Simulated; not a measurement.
Starting geometry of a relaxation: [CHO]+ (intended: bonds C1–O2, C1–H3), positions of C1 and O2 exchanged.

```xyz
3

C      1.0928     0.0130     0.0140
O      0.0024     0.0000     0.0000
H     -1.0952    -0.0130    -0.0140
```
Charge +1, spin multiplicity 1.

Question: Where does a relaxation with PBE-D3(BJ)/def2-TZVP, restricted as run take it?

Answer: After 6 energy evaluations the energy has fallen by 10.3 kcal/mol and it keeps the bonding that the shown geometry already has, which is not the intended one. The end point (C∞v): minimum.

Final geometry:
```xyz
3

C      1.1122     0.0132     0.0142
O     -0.0534    -0.0007    -0.0007
H     -1.0588    -0.0126    -0.0135
```

Another start of this set ends 41.4 kcal/mol lower at this level (the intended structure, bonds C1–O2, C1–H3; C∞v). Bonds are judged by distance (1.2 times the sum of covalent radii, 1.32 for bridging hydrogen, 1.5 where pieces are held stiffly; atoms across a flat four-ring of two O, N, S or halogen bridges, and doubly bridged s-block atoms, are not joined).
